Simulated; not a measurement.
The same path of C2H4B (7 atoms, charge 1, multiplicity 1) was run twice with different band settings. Lost on the way: B1–C3, B1–H4. Made: C2–H4.

Level of theory: RKS PBE0-D4/def2-SVPD.

Relaxed end points:

```xyz
7
Properties=species:S:1:pos:R:3
B -0.781 -0.226 -0.546
C 0.483 0.458 -0.645
C 0.404 0.007 0.624
H -1.846 -0.733 -0.674
H 1.233 1.022 -1.195
H 1.052 0.054 1.510
H -0.546 -0.580 0.925
```

```xyz
7
Properties=species:S:1:pos:R:3
B 0.016 -1.035 -1.580
C -0.160 0.233 -0.428
C 0.191 -0.051 0.876
H -1.240 0.342 -0.662
H 0.509 0.900 -1.012
H 1.218 0.086 1.228
H -0.533 -0.474 1.578
```

Common settings: movable images 9; climbing image yes; spring 5.0 eV/Å²; optimiser quadratic models (default); start path through a guess of the saddle point; iteration limit 60; end points relaxed.

| run | force threshold |
| --- | --- |
| 1 | 0.05 eV/Å |
| 2 | 0.2 eV/Å |

Q: What does each run give, and how far can it be trusted?

A: Run 1: converged after 26 iterations, highest image 3.696 eV above the first end. Neighbouring images differ by up to 1.6 eV, so the band resolves the path poorly. A vibrational analysis at the climbing image gives one clearly imaginary mode, 798i cm⁻¹: a first-order saddle point.
Run 2: converged after 27 iterations, highest image 3.698 eV above the first end. The threshold of 0.2 eV/Å is loose, so the images may lie well off the minimum-energy path. Neighbouring images differ by up to 1.6 eV, so the band resolves the path poorly. Another band between the same ends (9 images) ends at a top of the same energy, where a vibrational analysis finds 1 clearly imaginary mode.
The orbitals stay closed-shell, which can raise the energy where a bond breaks towards radicals; this wasn't checked here. Limits of this set-up: the dipole of an ion depends on the origin.

Wall time of the runs: PBE0-D4/def2-SVPD relaxation (2 runs, 7 atoms), 8.3 to 15 s each; PBE0-D4/def2-SVPD vibrational analysis, 20 s; PBE0-D4/def2-SVPD path search (2 runs, 7 atoms), 2.8 to 2.9 min each. They ran on 2 threads of Intel Xeon Platinum 8488C (Sapphire Rapids). Launch command: `dft run input.yaml --threads 2 --pin off --max-ram 3072MiB --backend cpu --events-out ev --progress --plain --runs-dir out`. The times give a sense of scale, and aren't a controlled comparison. The hosts were shared, so the times are rough. The program was a development build.
